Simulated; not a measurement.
# Molecular dynamics of BH6P

Input:

```yaml
crystal:
  periodic: [false, false, false]
  atoms:
    - { symbol: B, position_ang: [-0.062982, -0.290561, 0.185857] }
    - { symbol: H, position_ang: [0.101746, 0.500417, 1.145583] }
    - { symbol: H, position_ang: [0.845069, -0.163351, -0.578771] }
    - { symbol: H, position_ang: [-1.229989, -0.192131, -0.070998] }
    - { symbol: P, position_ang: [-0.104519, -2.366478, 0.854565] }
    - { symbol: H, position_ang: [-0.169972, -2.630418, -0.550186] }
    - { symbol: H, position_ang: [1.315053, -2.587368, 0.892016] }
    - { symbol: H, position_ang: [0.202595, -0.692512, 1.364236] }
basis:
  gaussian: { orbitals: def2-mTZVP }
hamiltonian:
  xc: pbe
  dispersion: d4
md:
  timestep: 0.5
  n_steps: 200
  ensemble: nve
  temperature: 300.0
  initial_velocities: maxwell_boltzmann
  seed: 11644
```

Launched with:

```bash
$ dft run input.yaml --threads 1 --pin off --max-ram 2048MiB --backend cpu --events-out ev --progress --plain --runs-dir out
```

It starts at the highest image of a converged band. Of that band: The profile has 2 maxima (images 2, 4) with wells between them (image 3): this band takes more than one step, which may be the mechanism or a detour left from its start path. A vibrational analysis at the climbing image gives one clearly imaginary mode, 633i cm⁻¹: a first-order saddle point.

Output, in part (step lines, the closing report, with atoms numbered from 0):

```
md step     0: t =     0.00 fs  T =   300.0 K  F+E_penalty+E_count = -10055.19160019 eV  E_kin = 0.232668 eV  conserved = -10054.95893220 eV  (25 SCF iters)
[... lines left out ...]
Total energy: -10055.20624550 eV, -369.5220138587 hartree
Atom 0 at    -0.050308     0.935467    -0.148525 Å, force     1.646155     0.298916     0.748447 eV/Å
Atom 1 at     0.270407     1.237886     0.995954 Å, force    -0.110416    -0.279232    -0.478372 eV/Å
Atom 2 at     0.827419     0.665179    -0.942722 Å, force    -0.349684    -0.054642     0.186094 eV/Å
Atom 3 at    -1.157757     1.038510    -0.441296 Å, force    -1.189154    -0.075828    -0.440427 eV/Å
Atom 4 at    -0.087548    -2.835979     1.021579 Å, force    -0.075042     0.291876    -0.209037 eV/Å
Atom 5 at    -0.103299    -3.461994    -0.271638 Å, force    -0.102614     0.009051     0.006239 eV/Å
Atom 6 at     1.248534    -2.365064     0.800724 Å, force     0.052131     0.062281     0.088994 eV/Å
Atom 7 at    -0.678210    -1.601246     0.514855 Å, force     0.128625    -0.252421     0.098062 eV/Å
Dipole moment:     0.049158    -0.033743    -0.136894 e Å
```

The steps, from the saved trajectory:

```
time (fs)  T (K)  potential energy less start (eV)  conserved less start (meV/atom)
      0.0    300                             0.000                             0.00
      3.0    186                             0.090                             0.14
      6.0    254                             0.036                             0.02
      9.0    191                             0.086                             0.12
     12.0    297                             0.003                             0.05
     15.0    352                            -0.040                             0.07
     18.0    393                            -0.072                             0.06
     21.0    414                            -0.088                             0.06
     24.0    403                            -0.080                             0.09
     27.0    456                            -0.120                             0.04
     30.0    403                            -0.079                             0.10
     33.0    427                            -0.098                             0.03
     36.0    358                            -0.044                             0.12
     39.0    429                            -0.100                             0.04
     42.0    432                            -0.102                             0.08
     45.0    466                            -0.128                             0.04
     48.0    407                            -0.082                             0.10
     51.0    417                            -0.090                             0.06
     54.0    412                            -0.086                             0.08
     57.0    459                            -0.123                             0.05
     60.0    425                            -0.096                             0.08
     63.0    398                            -0.076                             0.06
     66.0    371                            -0.054                             0.08
     69.0    395                            -0.073                             0.07
     72.0    415                            -0.089                             0.05
     75.0    384                            -0.065                             0.06
     78.0    347                            -0.036                             0.08
     81.0    326                            -0.020                             0.08
     84.0    350                            -0.039                             0.05
     87.0    362                            -0.048                             0.06
     90.0    331                            -0.024                             0.07
     93.0    279                             0.017                             0.09
     96.0    307                            -0.005                             0.04
     99.0    287                             0.011                             0.11
```

All steps were run. The conserved energy stayed within 0.15 meV per atom of its start (net change 0.056 meV per atom), so the integration is sound. A run of 0.1 ps of so small a system gives no equilibrium averages. The orbitals stay closed-shell, which can raise the energy where a bond breaks towards radicals; this wasn't checked here.

Between its relaxed ends the band would form B1–P5, H2–H8 and break B1–H2, P5–H8. These pairs go: B1–P5 2.18 → 3.95 Å, H2–H8 1.22 → 3.03 Å, B1–H2 1.25 → 1.23 Å, P5–H8 1.78 → 1.46 Å. In the last frame they stand as before the step (other bonds may differ from the relaxed reactants and products). Also parted: B1–H8 1.27 → 2.70 Å. It ends as BH3 + H3P. Pairs count as bonded within 1.25 times the sum of covalent radii (0.12 Å more for H–H).

Last frame:

```xyz
8
Properties=species:S:1:pos:R:3
B -0.050 0.935 -0.148
H 0.270 1.238 0.996
H 0.827 0.665 -0.943
H -1.158 1.038 -0.441
P -0.087 -2.836 1.022
H -0.103 -3.462 -0.272
H 1.248 -2.365 0.801
H -0.678 -1.601 0.515
```

Run time: 3.8 min on 1 thread of Arm Neoverse V2, with other jobs on the host, peak memory 0.096 GiB.
